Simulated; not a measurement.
Basis-set extrapolation for C₅H₈ (`CC1(C)C=C1`) (PBE0-D4/def2-TZVP geometry, frozen core). Multiplicity 1, RHF reference.

```
                      def2-TZVPP   def2-QZVPP
                 HF  -193.970722  -193.979507
    MP2 correlation    -0.836524    -0.888618
CCSD(T) correlation    -0.916324      not run
```

Energies in hartree. Use E(X) = E(∞) + A·exp(−7.88·√X) for Hartree–Fock and E(X) = E(∞) + B·X^(−2.97) for correlation, with X = 3 and 4, and add CCSD(T) minus MP2 of the smaller set to the MP2 limit.

Question: What is the CCSD(T) energy at the basis-set limit?

Answer: HF limit: -193.979507 + (-0.008785) × 0.13774 = -193.98072. MP2 limit: -0.888618 + (-0.052094) × 0.74074 = -0.92721. Higher-order term: -0.916324 − (-0.836524) = -0.07980. Total: -194.98773 hartree, 2.74 eV below CCSD(T)/def2-TZVPP.

Wall-clock times of runs on this molecule (13 atoms): PBE0-D4/def2-TZVPP single point, 1.9 s; PBE0-D4/def2-TZVP vibrational analysis, 1.7 min. They ran on 4 threads of Intel Xeon Platinum 8581C. The hosts were shared with other jobs. The program was a development build.
